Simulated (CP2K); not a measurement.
# C4H5Cl (SMILES Cl[C@H]1[C@H]2C[C@@H]12) at AM1

Aim: the vertical ionisation energy of C4H5Cl at AM1, from 2 runs. 

Program for the calculation: CP2K 2026.2.

2 further runs of the same task are left out: 2 set aside as unsound or not needed.

### 1 The system as given

C4H5Cl has 10 atoms, charge 0, and is taken as a singlet. As SMILES, `Cl[C@H]1[C@H]2C[C@@H]12`. The coordinates come from a GFN2-xTB relaxation.

Bond lengths: Cl1–C2 1.779 Å, C2–C3 1.485 Å, C3–C4 1.497 Å, C2–C5 1.485 Å, C3–C5 1.494 Å, C4–C5 1.496 Å, C2–H6 1.083 Å, C3–H7 1.069 Å, C4–H8 1.081 Å, C4–H9 1.082 Å, C5–H10 1.069 Å. Some angles: Cl1–C2–C3 121.1°, Cl1–C2–C5 121.1°, C3–C2–C5 60.4°, C2–C3–C4 97.0°, C2–C3–C5 59.8°, C4–C3–C5 60.0°, C3–C4–C5 59.9°, C2–C5–C3 59.8°, C2–C5–C4 97.0°, C3–C5–C4 60.1°.

### 2 Energy and forces at AM1

File mol.inp:

```
&FORCE_EVAL
  METHOD Quickstep
  &DFT
    &QS
      METHOD AM1
      EPS_DEFAULT 1.0E-10
      &SE
        &COULOMB
          CUTOFF [angstrom] 50
          RC_RANGE [angstrom] 0
        &END COULOMB
        &EXCHANGE
          CUTOFF [angstrom] 50
          RC_RANGE [angstrom] 0
        &END EXCHANGE
      &END SE
    &END QS
    &POISSON
      PERIODIC NONE
      POISSON_SOLVER ANALYTIC
    &END POISSON
    &SCF
      SCF_GUESS ATOMIC
      EPS_SCF 1.0E-06
      MAX_SCF 30
      &OT
        MINIMIZER DIIS
        PRECONDITIONER FULL_ALL
      &END OT
      &OUTER_SCF
        EPS_SCF 1.0E-06
        MAX_SCF 10
      &END OUTER_SCF
    &END SCF
    &PRINT
      &MOMENTS
        PERIODIC F
        REFERENCE COM
        MAX_MOMENT 1
      &END MOMENTS
      &MO_CUBES
        NLUMO 5
        NHOMO -1
        WRITE_CUBE F
      &END MO_CUBES
      &HIRSHFELD OFF
      &END HIRSHFELD
    &END PRINT
  &END DFT
  &SUBSYS
    &CELL
      ABC 18.9 19 19.9
      PERIODIC NONE
    &END CELL
    &COORD
      SCALED T
      Cl   0.56376720   0.52895132   0.40138970
      C    0.48030582   0.51518342   0.44057412
      C    0.47280000   0.46656921   0.49855553
      C    0.52149841   0.50483500   0.54526809
      C    0.46501905   0.54417289   0.50831281
      H    0.43948307   0.51644289   0.40241432
      H    0.43971111   0.42158447   0.50571482
      H    0.57606349   0.51232079   0.53057060
      H    0.51403492   0.49674816   0.59861030
      H    0.42393651   0.57841553   0.52542688
    &END COORD
  &END SUBSYS
  &PRINT
    &FORCES ON
    &END FORCES
  &END PRINT
&END FORCE_EVAL
&GLOBAL
  PROJECT_NAME mol
  RUN_TYPE ENERGY_FORCE
  PRINT_LEVEL MEDIUM
&END GLOBAL
```

Started as:

```sh
$ OMP_NUM_THREADS=1 cp2k.psmp -i mol.inp > mol.out 2>&1
```

The log of the run:

```text
CP2K| version string:                                       CP2K version 2026.2
[...]
 GLOBAL| Method name                                                        CP2K
[...]
 GLOBAL| Run type                                                   ENERGY_FORCE
[...]
                             - Atoms:                                         10
[...]
                             - Spherical basis functions:                     25
[...]
 Number of electrons:                                                         28
[...]
     1 OT DIIS     0.15E+00    0.0     0.38931712       -28.6915268066 -2.87E+01
[...]
     8 OT DIIS     0.15E+00    0.0     0.00000049       -34.9629434800 -3.89E-10
  *** SCF run converged in     8 steps ***
  Core-core repulsion energy [eV]:                           2042.02850908911410
  Core Hamiltonian energy [eV]:                             -1506.37235321332105
  Two-electron integral energy [eV]:                        -2974.09246332961402
  Electronic energy [eV]:                                   -2993.41858487812806
  Total energy [eV]:                                         -951.39007578901396
  Atomic reference energy [eV]:                               954.63961392801355
  Heat of formation [kcal/mol]:                                74.93613562315578
[...]
 SE_DIPOLE| Moment [Debye]          1.74334274       0.33377747      -1.21036252
 SE_DIPOLE| Derivative [a.u.]       0.00000000       0.00000000       0.00000000
 *** WARNING in qs_scf_post_se.F:140 :: Printing of MO cube files not ***
 *** implemented for Semi-Empirical method.                           ***
 ENERGY| Total FORCE_EVAL ( QS ) energy [hartree]            -34.962943480008121
 FORCES| Atomic forces [hartree/bohr]
 FORCES|   Atom     x               y               z               |f|
 FORCES|      1 -1.99144282E-02 -2.79023886E-03  5.53706537E-03   2.08573482E-02
 FORCES|      2  2.19823468E-02  7.18760669E-03 -3.75075580E-02   4.40647498E-02
 FORCES|      3 -2.94916897E-03 -1.18199050E-02  3.46873058E-03   1.26664851E-02
 FORCES|      4 -8.50475687E-04 -2.20578842E-03  1.59391997E-02   1.61135625E-02
 FORCES|      5 -5.50952031E-03  9.84201436E-03  6.46180371E-03   1.29990372E-02
 FORCES|      6 -8.45151369E-03  7.97823200E-04 -1.29171070E-02   1.54569162E-02
 FORCES|      7 -7.64890106E-04 -1.21587382E-02 -8.02543080E-04   1.22091788E-02
 FORCES|      8  1.98161032E-02  1.96267014E-03 -2.34706057E-04   1.99144447E-02
 FORCES|      9 -2.84438142E-04 -2.38470804E-03  1.77243499E-02   1.78863164E-02
 FORCES|     10 -3.07401495E-03  1.15692641E-02  2.33076497E-03   1.21954871E-02
 FORCES| Sum     4.99600361E-16  7.77156117E-16  2.77555756E-17
 FORCES| Total atomic force                                       9.24306509E-16
[...]
```

It took 1 s on 1 thread of Intel Xeon 6975P-C (Granite Rapids), shared host; peak memory 0.19 GiB.

### 3 The doublet cation at the same level

File job.inp:

```
&GLOBAL
  PROJECT_NAME job
  RUN_TYPE ENERGY_FORCE
  PRINT_LEVEL MEDIUM
&END GLOBAL

&FORCE_EVAL
  METHOD Quickstep
  &DFT
    CHARGE 1
    MULTIPLICITY 2
    UKS T
    &QS
      METHOD AM1
      EPS_DEFAULT 1.0E-10
      &SE
        &COULOMB
          CUTOFF [angstrom] 50
          RC_RANGE [angstrom] 0
        &END COULOMB
        &EXCHANGE
          CUTOFF [angstrom] 50
          RC_RANGE [angstrom] 0
        &END EXCHANGE
      &END SE
    &END QS
    &POISSON
      PERIODIC NONE
      POISSON_SOLVER ANALYTIC
    &END POISSON
    &SCF
      SCF_GUESS ATOMIC
      EPS_SCF 1.0E-06
      MAX_SCF 80
      ADDED_MOS 2
      &DIAGONALIZATION
        ALGORITHM STANDARD
      &END DIAGONALIZATION
      &MIXING
        METHOD DIRECT_P_MIXING
        ALPHA 0.4
      &END MIXING
    &END SCF
    &PRINT
      &MOMENTS
        PERIODIC F
        REFERENCE COM
        MAX_MOMENT 1
      &END MOMENTS
      &MO ON
        ENERGIES T
        OCCUPATION_NUMBERS T
        NDIGITS 6
        &EACH
          QS_SCF 0
        &END EACH
        ADD_LAST NUMERIC
      &END MO
      &HIRSHFELD OFF
      &END HIRSHFELD
    &END PRINT
  &END DFT
  &SUBSYS
    &CELL
      ABC 18.9 19 19.9
      PERIODIC NONE
    &END CELL
    &COORD
      SCALED T
      Cl   0.56376720   0.52895132   0.40138970
      C    0.48030582   0.51518342   0.44057412
      C    0.47280000   0.46656921   0.49855553
      C    0.52149841   0.50483500   0.54526809
      C    0.46501905   0.54417289   0.50831281
      H    0.43948307   0.51644289   0.40241432
      H    0.43971111   0.42158447   0.50571482
      H    0.57606349   0.51232079   0.53057060
      H    0.51403492   0.49674816   0.59861030
      H    0.42393651   0.57841553   0.52542688
    &END COORD
  &END SUBSYS
  &PRINT
    &FORCES ON
    &END FORCES
  &END PRINT
&END FORCE_EVAL
```

Started as:

```sh
$ OMP_NUM_THREADS=1 cp2k.psmp job.inp > job.out
```

The log of the run:

```text
CP2K| version string:                                       CP2K version 2026.2
[...]
 GLOBAL| Method name                                                        CP2K
[...]
 GLOBAL| Run type                                                   ENERGY_FORCE
[...]
                             - Atoms:                                         10
[...]
                             - Spherical basis functions:                     25
[...]
 Number of electrons:                                                         14
[...]
     1 P_Mix/Diag. 0.40E+00    0.0     0.38129927       -27.1972869954 -2.72E+01
[...]
    24 DIIS/Diag.  0.30E-06    0.0     0.00000052       -34.5905544943 -8.48E-12
  *** SCF run converged in    24 steps ***
  Core-core repulsion energy [eV]:                           2042.02850908911410
  Core Hamiltonian energy [eV]:                             -1470.11455661539230
  Two-electron integral energy [eV]:                        -3026.34161726002822
  Electronic energy [eV]:                                   -2983.28536524540641
  Total energy [eV]:                                         -941.25685615629209
  Atomic reference energy [eV]:                               954.63961392801355
  Heat of formation [kcal/mol]:                               308.61375016891014
[...]
 SE_DIPOLE| Moment [Debye]          3.47265027       0.90220034      -4.20512786
 SE_DIPOLE| Derivative [a.u.]       0.00000000       0.00000000       0.00000000
 ENERGY| Total FORCE_EVAL ( QS ) energy [hartree]            -34.590554494329076
 FORCES| Atomic forces [hartree/bohr]
 FORCES|   Atom     x               y               z               |f|
 FORCES|      1 -2.99304649E-02 -5.07867183E-03  1.52333176E-02   3.39658593E-02
 FORCES|      2  1.08708372E-02  7.01624867E-03 -4.44486557E-02   4.62934752E-02
 FORCES|      3  4.29286678E-02 -9.40274279E-02 -1.53940922E-02   1.04503616E-01
 FORCES|      4 -4.15301852E-02 -7.35001687E-03  2.43408174E-02   4.86955278E-02
 FORCES|      5  2.31152696E-02  1.01419184E-01  1.04930898E-02   1.04547939E-01
 FORCES|      6 -1.34326397E-02  1.01690302E-03 -1.83456760E-02   2.27603543E-02
 FORCES|      7 -9.97563142E-03 -1.93029919E-02  1.93142919E-03   2.18139665E-02
 FORCES|      8  2.75605900E-02  3.47411661E-03 -5.82863510E-03   2.83835973E-02
 FORCES|      9  3.82705754E-03 -2.98801585E-03  2.54531630E-02   2.59121229E-02
 FORCES|     10 -1.34335010E-02  1.58206718E-02  6.56524199E-03   2.17682110E-02
 FORCES| Sum    -2.49800181E-16  4.85722573E-16  4.99600361E-16
 FORCES| Total atomic force                                       7.40220960E-16
[...]
```

Wall time 0.86 s (1 thread of Intel Xeon 6975P-C (Granite Rapids), shared host); peak memory 0.18 GiB.

### 4 Summary of results

At AM1:

| quantity | value |
| --- | --- |
| singlet C4H5Cl: total energy | -34.96294 Eh |
| singlet C4H5Cl: dipole moment | 2.15 D |
| singlet C4H5Cl: heat of formation at this unrelaxed shape | 74.9 kcal/mol |
| singlet C4H5Cl: largest force on an atom | 2.266 eV/Å |
| doublet cation: total energy | -34.59055 Eh |
| doublet cation: HOMO energy (highest over α and β) | -16.73 eV |
| doublet cation: LUMO energy (lowest over α and β) | -9.64 eV |
| doublet cation: heat of formation at this unrelaxed shape | 308.6 kcal/mol |
| doublet cation: largest force on an atom | 5.376 eV/Å |
| vertical ionisation energy (to the doublet cation) | 10.133 eV |

**Reading.** The vertical ionisation energy comes to 10.13 eV (978 kJ/mol). The largest force (singlet C4H5Cl) is 2.27 eV/Å: the shape isn't a stationary point for this species at this level.
